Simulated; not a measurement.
A nudged elastic band was laid between two geometries of CH4BCl (7 atoms, charge 0, multiplicity 1).

All numbers below come from RKS PBE-D4/def2-SVP.

```json
{
  "movable images": "9",
  "climbing image": "yes",
  "spring": "5.0 eV/Å²",
  "optimiser": "quadratic models (default)",
  "start path": "through a guess of the saddle point",
  "force threshold": "0.05 eV/Å",
  "iteration limit": "60",
  "end points": "relaxed"
}
```

First end point:

```xyz
7
Properties=species:S:1:pos:R:3
B 0.244 -0.048 0.368
H -0.063 -0.332 1.510
C 1.726 0.026 -0.107
H 2.208 -0.962 0.072
H 1.872 0.314 -1.165
H 2.286 0.731 0.548
Cl -1.102 0.270 -0.726
```

Last end point:

```xyz
7
Properties=species:S:1:pos:R:3
B -1.549 0.022 0.502
H 1.284 0.223 1.034
C 2.036 0.060 0.238
H 1.956 -0.978 -0.135
H 1.853 0.766 -0.593
H 3.049 0.227 0.649
Cl -1.457 -0.320 -1.196
```

(1) Which bonds break or form, and what moves?

(2) What energy profile does the band end with?

(3) What is the geometry of the highest image?

Answers

(1) Bonds broken: B1–H2, B1–C3. Bonds formed: H2–C3. CH4BCl becomes BCl + CH4.

(2) The forces met the threshold. The highest image is number 5 of 0 to 10, 4.17 eV above the first end and 1.15 eV above the last; the last end lies 3.02 eV above the first. Neighbouring images differ by up to 2.1 eV, so the band resolves the path poorly. A vibrational analysis at the climbing image gives one clearly imaginary mode, 1201i cm⁻¹: a first-order saddle point. The orbitals stay closed-shell, which can raise the energy where a bond breaks towards radicals; this wasn't checked here.

| image | path coordinate (Å) | energy (eV) | B1–H2 (Å) | B1–C3 (Å) | H2–C3 (Å) |
| --- | --- | --- | --- | --- | --- |
| 0 | 0.00 | 0.00 | 1.22 | 1.56 | 2.44 |
| 1 | 0.49 | 0.01 | 1.22 | 1.56 | 2.45 |
| 2 | 0.98 | 0.02 | 1.22 | 1.56 | 2.46 |
| 3 | 1.47 | 0.40 | 1.19 | 1.55 | 2.19 |
| 4 | 1.95 | 2.46 | 1.16 | 1.73 | 1.79 |
| 5 | 2.44 | 4.17 | 1.26 | 2.13 | 1.49 |
| 6 | 2.80 | 3.65 | 1.49 | 2.37 | 1.23 |
| 7 | 3.15 | 3.22 | 1.82 | 2.71 | 1.13 |
| 8 | 3.50 | 3.07 | 2.16 | 3.03 | 1.12 |
| 9 | 3.86 | 3.03 | 2.51 | 3.34 | 1.11 |
| 10 | 4.21 | 3.02 | 2.89 | 3.59 | 1.11 |

(3) 
```xyz
7
Properties=species:S:1:pos:R:3:forces:R:3
B -0.345 0.103 0.542 0.00 0.00 -0.02
H 0.741 0.309 1.141 0.00 0.00 0.01
C 1.727 0.015 0.066 0.01 -0.02 0.00
H 1.765 -1.040 -0.263 0.00 0.00 0.00
H 1.735 0.728 -0.780 0.00 0.00 0.00
H 2.532 0.239 0.795 0.00 0.01 0.00
Cl -0.983 -0.354 -1.002 0.00 0.00 0.01
```

Run time: 72 s on 1 thread of AMD EPYC 9R45 96-Core Processor (Zen 5), on a shared host, peak memory 0.13 GiB.
